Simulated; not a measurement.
Program: an electronic-structure code.

The input (input.yaml):

```yaml
crystal:
  periodic: [false, false, false]
  atoms:
    - { symbol: Al, position_ang: [-0.026755, -0.102933, 0.246409] }
    - { symbol: O, position_ang: [-0.089208, -0.569545, 1.87148] }
    - { symbol: H, position_ang: [-0.924125, -0.668612, 2.360923] }
    - { symbol: H, position_ang: [1.362742, -0.105302, -0.492701] }
    - { symbol: Cl, position_ang: [-1.816785, 0.177543, -0.822869] }
    - { symbol: H, position_ang: [-0.072184, 2.170822, 0.488033] }
    - { symbol: H, position_ang: [0.224615, 1.945327, 1.169624] }
basis:
  gaussian: { orbitals: def2-mTZVP }
hamiltonian:
  xc: lda
neb:
  order_check: false
  images: 7
  f_tol: 0.03
  max_iterations: 8
  initial_path: linear
  final_atoms:
    - { symbol: Al, position_ang: [0.13031352, 0.54580612, -0.10064809] }
    - { symbol: O, position_ang: [-0.04468639, 0.13310784, 1.82432213] }
    - { symbol: H, position_ang: [-0.94576816, -0.28606617, 1.81724464] }
    - { symbol: H, position_ang: [1.31322871, -0.36075873, -0.65164525] }
    - { symbol: Cl, position_ang: [-1.85067305, -0.28648725, -0.40191588] }
    - { symbol: H, position_ang: [0.184201, 2.14170145, -0.01460961] }
    - { symbol: H, position_ang: [-0.12831564, 0.95999674, 2.34815106] }
  n_images: 5
```

Run as:

```bash
$ dft run input.yaml --threads 2 --pin off --max-ram 3072MiB --backend cpu --events-out ev --progress --plain --runs-dir out
```

Question: Does this input run?

Answer: The program refused the input.

```
Error: YAML parse error: error: line 29 column 3: unknown field `n_images`, expected one of images, spring, climbing, order_check, relax_end_points, f_tol, exx_force_gate, max_iterations, max_displacement, density_extrapolation, optimiser, initial_path, freeze_fraction, magnetization_jump, magnetization_bend, levels_near_fermi, parallel_images, constraints, final_atoms
  --> <input>:29:3
   |
27 |     - { symbol: H, position_ang: [0.184201, 2.14170145, -0.01460961…
28 |     - { symbol: H, position_ang: [-0.12831564, 0.95999674, 2.348151…
29 |   n_images: 5
   |   ^ unknown field `n_images`, expected one of images, spring, climbing, order_check, relax_end_points, f_tol, exx_force_gate, max_iterations, max_displacement, density_extrapolation, optimiser, initial_path, freeze_fraction, magnetization_jump, magnetization_bend, levels_near_fermi, parallel_images, constraints, final_atoms
```

Cost: the LDA/def2-mTZVP path search behind this (7 atoms in its input) lasted 0.02 s of wall time on 2 threads of Arm Neoverse V1. The host was shared, and the program was a development build.
